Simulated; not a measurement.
Reaction: F2 (molecular fluorine, SMILES FF) → F2+ (parent SMILES FF, doublet) + e-
Each species at its own B3LYP-D3(BJ)/def2-TZVP minimum.

Property: adiabatic ionisation energy (0 K, harmonic B3LYP-D3(BJ) zero-point energies), in eV. UHF or UKS for unpaired electrons; spin-orbit terms are left out. Correlated methods leave the cores frozen. No relativity. CBS(X,Y): correlation extrapolated as X^-3, Hartree-Fock from the larger set (Q,5: extrapolated as (X+1)exp(-9√X)). A bracket is a step between two methods taken in the basis named. Double hybrids freeze cores in their MP2 part. The restricted determinant of F2 (FF, singlet) is unstable towards broken spin symmetry in at least one set run. The determinant of F2+ (parent SMILES FF, doublet) is a saddle point of the SCF energy; a lower one exists, which strains HF and MP2.

Measured: 15.70 eV (CCCBDB table in ASE).

Question: How far off this value is PBE/def2-TZVPD, in which direction, and which of these levels come nearer: PBE0/def2-TZVPD, wB97M-V/def2-TZVPD, B2PLYP/def2-TZVPD, CCSD(T)/CBS(cc-pVQZ,cc-pV5Z)?

Answer: PBE gives 15.20 eV, 0.50 eV below it. Errors of the others: PBE0/def2-TZVPD -0.23; wB97M-V/def2-TZVPD -0.17; B2PLYP/def2-TZVPD -0.23; CCSD(T)/CBS(cc-pVQZ,cc-pV5Z) 0.07; CCSD(T)/CBS(cc-pVQZ,cc-pV5Z) + [CCSDT(Q) - CCSD(T)]/cc-pVTZ + [CCSDTQ - CCSDT(Q)]/cc-pVDZ 0.03 eV. Nearer than PBE: PBE0/def2-TZVPD, wB97M-V/def2-TZVPD, B2PLYP/def2-TZVPD, CCSD(T)/CBS(cc-pVQZ,cc-pV5Z), CCSD(T)/CBS(cc-pVQZ,cc-pV5Z) + [CCSDT(Q) - CCSD(T)]/cc-pVTZ + [CCSDTQ - CCSDT(Q)]/cc-pVDZ.
